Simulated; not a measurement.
**Nudged elastic band run: FH6PSi**

input.yaml

```yaml
crystal:
  periodic: [false, false, false]
  atoms:
    - { symbol: Si, position_ang: [0.464729, -0.0774, -0.208451] }
    - { symbol: F, position_ang: [0.52822, 0.121509, 1.409861] }
    - { symbol: H, position_ang: [1.848123, 0.04145, -0.7408] }
    - { symbol: H, position_ang: [-0.403248, 0.985729, -0.780205] }
    - { symbol: H, position_ang: [-0.091421, -1.424317, -0.501797] }
    - { symbol: P, position_ang: [-3.245478, 0.167476, 1.643101] }
    - { symbol: H, position_ang: [-2.972134, -0.270527, 0.308775] }
    - { symbol: H, position_ang: [-3.305103, -1.168497, 2.148709] }
    - { symbol: H, position_ang: [-1.86229, 0.312476, 1.964909] }
basis:
  gaussian: { orbitals: def2-SVP }
hamiltonian:
  xc: b3lyp
  dispersion: d4
neb:
  order_check: false
  images: 9
  f_tol: 0.05
  max_iterations: 60
  final_atoms:
    - { symbol: Si, position_ang: [-0.43029555, -0.42915677, -0.29423839] }
    - { symbol: F, position_ang: [0.06705631, 1.52670192, 2.22988583] }
    - { symbol: H, position_ang: [0.75147944, -0.92322838, 0.45903752] }
    - { symbol: H, position_ang: [-0.2009889, 0.94777246, -0.80417397] }
    - { symbol: H, position_ang: [-0.71083957, -1.34324531, -1.439178] }
    - { symbol: P, position_ang: [-2.17536351, -0.33096687, 1.17820816] }
    - { symbol: H, position_ang: [-3.22095937, -0.20268701, 0.21993738] }
    - { symbol: H, position_ang: [-2.32302392, -1.7355222, 1.36546251] }
    - { symbol: H, position_ang: [-0.79566692, 1.17823117, 2.32916096] }
  initial_path:
    images:
      - { positions_ang: [[0.464729, -0.0774, -0.208451], [0.52822, 0.121509, 1.409861], [1.848123, 0.04145, -0.7408], [-0.403248, 0.985729, -0.780205], [-0.091421, -1.424317, -0.501797], [-3.245478, 0.167476, 1.643101], [-2.972134, -0.270527, 0.308775], [-3.305103, -1.168497, 2.148709], [-1.86229, 0.312476, 1.964909]] }
      - { positions_ang: [[0.37304208, -0.06567424, -0.16545565], [0.42102779, 0.09577581, 1.51717684], [1.7557816, 0.02463865, -0.68655354], [-0.45452473, 1.02458537, -0.72250217], [-0.21232654, -1.37994785, -0.49697554], [-3.06688805, 0.13831664, 1.46873115], [-3.00300732, -0.38775439, 0.24053504], [-3.12780594, -1.0140385, 2.14431422], [-1.72390089, 0.25199752, 1.94483164]] }
      - { positions_ang: [[0.28135516, -0.05394849, -0.1224603], [0.31383557, 0.07004262, 1.62449268], [1.66344019, 0.00782729, -0.63230707], [-0.50580147, 1.06344173, -0.66479934], [-0.33323207, -1.3355787, -0.49215407], [-2.88829809, 0.10915729, 1.2943613], [-3.03388063, -0.50498178, 0.17229508], [-2.95050887, -0.85958001, 2.13991945], [-1.58551179, 0.19151905, 1.92475428]] }
      - { positions_ang: [[0.18966824, -0.04222273, -0.07946495], [0.20664336, 0.04430943, 1.73180852], [1.57109879, -0.00898406, -0.57806061], [-0.5570782, 1.1022981, -0.60709651], [-0.45413761, -1.29120955, -0.48733261], [-2.70970814, 0.07999793, 1.11999144], [-3.06475395, -0.62220918, 0.10405512], [-2.77321181, -0.70512151, 2.13552467], [-1.44712268, 0.13104057, 1.90467692]] }
      - { positions_ang: [[0.09798132, -0.03049698, -0.03646961], [0.09945114, 0.01857624, 1.83912436], [1.47875739, -0.02579541, -0.52381414], [-0.60835493, 1.14115446, -0.54939368], [-0.57504314, -1.24684041, -0.48251114], [-2.53111818, 0.05083858, 0.94562159], [-3.09562727, -0.73943657, 0.03581516], [-2.59591474, -0.55066301, 2.1311299], [-1.30873357, 0.07056209, 1.88459956]] }
      - { positions_ang: [[0.0062944, -0.01877122, 0.00652574], [-0.00774107, -0.00715695, 1.9464402], [1.38641598, -0.04260676, -0.46956768], [-0.65963167, 1.18001083, -0.49169085], [-0.69594868, -1.20247126, -0.47768968], [-2.35252823, 0.02167922, 0.77125174], [-3.12650059, -0.85666396, -0.0324248], [-2.41861768, -0.39620452, 2.12673512], [-1.17034447, 0.01008362, 1.8645222]] }
      - { positions_ang: [[-0.08102359, -0.10084833, -0.05362708], [0.0072184, 0.29961483, 2.00312933], [1.25942868, -0.21873109, -0.28384664], [-0.56790312, 1.13356315, -0.55418747], [-0.69892686, -1.23062607, -0.66998734], [-2.31709528, -0.04885, 0.85264302], [-3.14539234, -0.72586857, 0.01804763], [-2.39949893, -0.66406805, 1.9744806], [-1.09540896, 0.24371313, 1.95744995]] }
      - { positions_ang: [[-0.16834158, -0.18292544, -0.11377991], [0.02217788, 0.6063866, 2.05981845], [1.13244137, -0.39485541, -0.0981256], [-0.47617456, 1.08711548, -0.6166841], [-0.70190504, -1.25878088, -0.86228501], [-2.28166234, -0.11937921, 0.93403431], [-3.1642841, -0.59507318, 0.06852007], [-2.38038018, -0.93193159, 1.82222608], [-1.02047345, 0.47734264, 2.0503777]] }
      - { positions_ang: [[-0.25565957, -0.26500255, -0.17393274], [0.03713736, 0.91315837, 2.11650758], [1.00545406, -0.57097973, 0.08759544], [-0.38444601, 1.04066781, -0.67918072], [-0.70488322, -1.28693569, -1.05458267], [-2.24622939, -0.18990843, 1.01542559], [-3.18317585, -0.46427779, 0.11899251], [-2.36126143, -1.19979512, 1.66997156], [-0.94553794, 0.71097215, 2.14330545]] }
      - { positions_ang: [[-0.34297756, -0.34707966, -0.23408557], [0.05209683, 1.21993014, 2.17319671], [0.87846675, -0.74710406, 0.27331648], [-0.29271746, 0.99422013, -0.74167735], [-0.70786139, -1.3150905, -1.24688034], [-2.21079645, -0.26043765, 1.09681688], [-3.20206761, -0.3334824, 0.16946494], [-2.34214267, -1.46765866, 1.51771704], [-0.87060243, 0.94460166, 2.23623321]] }
      - { positions_ang: [[-0.43029555, -0.42915677, -0.29423839], [0.06705631, 1.52670192, 2.22988583], [0.75147944, -0.92322838, 0.45903752], [-0.2009889, 0.94777246, -0.80417397], [-0.71083957, -1.34324531, -1.439178], [-2.17536351, -0.33096687, 1.17820816], [-3.22095937, -0.20268701, 0.21993738], [-2.32302392, -1.7355222, 1.36546251], [-0.79566692, 1.17823117, 2.32916096]] }
```

Command:

```bash
$ dft run input.yaml --threads 2 --pin off --max-ram 3072MiB --backend cpu --events-out ev --progress --plain --runs-dir out
```

Output, in part (warnings, iteration lines, the closing report on the highest movable image, with atoms numbered from 0):

```
NEB end point (image 0): max|allowed force component| = 7.176e-3 eV/Å (the criterion of neb.relax_end_points is 1.000e-2)
NEB end point (image 10): max|allowed force component| = 2.828e-2 eV/Å (the criterion of neb.relax_end_points is 1.000e-2)
NEB iter   1: max|band force component| = 7.065e0 eV/Å  barrier→ = 4.9984 eV  barrier← = 4.0201 eV  Δτ_max = 0.2000 Å  (249 SCF iters)
NEB iter   2: max|band force component| = 3.025e0 eV/Å  barrier→ = 3.4376 eV  barrier← = 2.4593 eV  Δτ_max = 0.2000 Å  (239 SCF iters)
NEB iter   3: max|band force component| = 1.516e0 eV/Å  barrier→ = 3.0114 eV  barrier← = 2.0331 eV  Δτ_max = 0.1998 Å  (230 SCF iters)
NEB iter   4: max|band force component| = 1.149e0 eV/Å  barrier→ = 2.9518 eV  barrier← = 1.9735 eV  Δτ_max = 0.1992 Å  (221 SCF iters)
NEB iter   5: max|band force component| = 1.127e0 eV/Å  barrier→ = 2.8221 eV  barrier← = 1.8438 eV  Δτ_max = 0.1991 Å  (223 SCF iters)
NEB iter   6: max|band force component| = 6.370e-1 eV/Å  barrier→ = 2.7244 eV  barrier← = 1.7461 eV  Δτ_max = 0.1795 Å  (221 SCF iters)
NEB iter   7: max|band force component| = 3.240e-1 eV/Å  barrier→ = 2.7579 eV  barrier← = 1.7795 eV  CI = image 5  Δτ_max = 0.1996 Å  (217 SCF iters)
NEB iter   8: max|band force component| = 4.040e-1 eV/Å  barrier→ = 2.7006 eV  barrier← = 1.7223 eV  CI = image 5  Δτ_max = 0.1007 Å  (221 SCF iters)
NEB iter   9: max|band force component| = 3.547e-1 eV/Å  barrier→ = 2.6712 eV  barrier← = 1.6929 eV  CI = image 5  Δτ_max = 0.0999 Å  (206 SCF iters)
NEB iter  10: max|band force component| = 2.347e-1 eV/Å  barrier→ = 2.6380 eV  barrier← = 1.6597 eV  CI = image 5  Δτ_max = 0.1988 Å  (206 SCF iters)
NEB iter  11: max|band force component| = 1.640e-1 eV/Å  barrier→ = 2.5853 eV  barrier← = 1.6070 eV  CI = image 5  Δτ_max = 0.1457 Å  (219 SCF iters)
NEB iter  12: max|band force component| = 1.687e-1 eV/Å  barrier→ = 2.5688 eV  barrier← = 1.5905 eV  CI = image 5  Δτ_max = 0.0751 Å  (217 SCF iters)
NEB iter  13: max|band force component| = 1.325e-1 eV/Å  barrier→ = 2.5664 eV  barrier← = 1.5881 eV  CI = image 5  Δτ_max = 0.0607 Å  (203 SCF iters)
NEB iter  14: max|band force component| = 1.103e-1 eV/Å  barrier→ = 2.5641 eV  barrier← = 1.5858 eV  CI = image 5  Δτ_max = 0.0746 Å  (205 SCF iters)
NEB iter  15: max|band force component| = 1.003e-1 eV/Å  barrier→ = 2.5612 eV  barrier← = 1.5829 eV  CI = image 5  Δτ_max = 0.0373 Å  (199 SCF iters)
NEB iter  16: max|band force component| = 8.959e-2 eV/Å  barrier→ = 2.5599 eV  barrier← = 1.5816 eV  CI = image 5  Δτ_max = 0.0325 Å  (202 SCF iters)
NEB iter  17: max|band force component| = 4.944e-2 eV/Å  barrier→ = 2.5593 eV  barrier← = 1.5810 eV  CI = image 5  Δτ_max = 0.0102 Å  (388 SCF iters)
NEB iter  18: max|band force component| = 5.532e-2 eV/Å  barrier→ = 2.5590 eV  barrier← = 1.5807 eV  CI = image 5  Δτ_max = 0.0169 Å  (24 SCF iters)
NEB iter  19: max|band force component| = 3.368e-2 eV/Å  barrier→ = 2.5588 eV  barrier← = 1.5805 eV  CI = image 5  Δτ_max = 0.0000 Å  (407 SCF iters)
Total energy: -19973.11177367 eV, -733.9983194211 hartree
Atom 0 at    -0.210248    -0.176779     0.011506 Å, force     0.007335    -0.004417     0.011867 eV/Å
Atom 1 at     0.104530     0.821774     1.658631 Å, force     0.001573     0.010978     0.009409 eV/Å
Atom 2 at     1.225165    -0.557316     0.126301 Å, force    -0.002074    -0.002844    -0.001407 eV/Å
Atom 3 at    -0.438764     1.004425    -0.853425 Å, force    -0.003121     0.002350    -0.003260 eV/Å
Atom 4 at    -0.815593    -1.379144    -0.639412 Å, force    -0.005610    -0.002887    -0.005391 eV/Å
Atom 5 at    -2.528615    -0.138689     1.509277 Å, force     0.005455     0.000707     0.003494 eV/Å
Atom 6 at    -2.992222     0.075013     0.183359 Å, force    -0.002298     0.000824     0.000315 eV/Å
Atom 7 at    -2.405714    -1.552423     1.442035 Å, force     0.002985     0.001812    -0.003943 eV/Å
Atom 8 at    -0.977140     0.591038     1.805830 Å, force    -0.004245    -0.006524    -0.011083 eV/Å
Dipole moment:    -0.032773    -0.107161    -0.142949 e Å
```

The forces met the threshold. The band force fell under the threshold earlier too, but the program's further tests of the path sent the band on. A structure lower than the first end lies on the path between it and the top, so the climb from that side starts below the end, which may itself be a saddle point or a shallow side well. Neighbouring images differ by up to 1.5 eV, so the band resolves the path poorly. A vibrational analysis at the climbing image gives one clearly imaginary mode, 878i cm⁻¹: a first-order saddle point. The orbitals stay closed-shell, which can raise the energy where a bond breaks towards radicals; this wasn't checked here.

Final band (atoms are numbered from 1 in the order of the input):

```tsv
image	path coordinate (Å)	energy (eV)	Si1–F2 (Å)	P6–H9 (Å)	Si1–P6 (Å)
0	0.00	0.00	1.63	1.43	4.15
1	0.69	-0.01	1.63	1.43	4.14
2	1.37	0.00	1.63	1.43	4.00
3	2.06	0.15	1.64	1.43	3.63
4	2.74	1.04	1.69	1.47	3.18
5	3.43	2.56	1.95	1.74	2.76
6	3.84	2.09	2.22	1.88	2.52
7	4.26	1.48	2.53	2.00	2.36
8	4.67	1.12	2.84	2.15	2.30
9	5.09	0.99	3.11	2.31	2.29
10	5.50	0.98	3.23	2.35	2.29
```

The run took 3.1 min on 2 threads of Arm Neoverse V2 (shared host), peak memory 0.17 GiB.
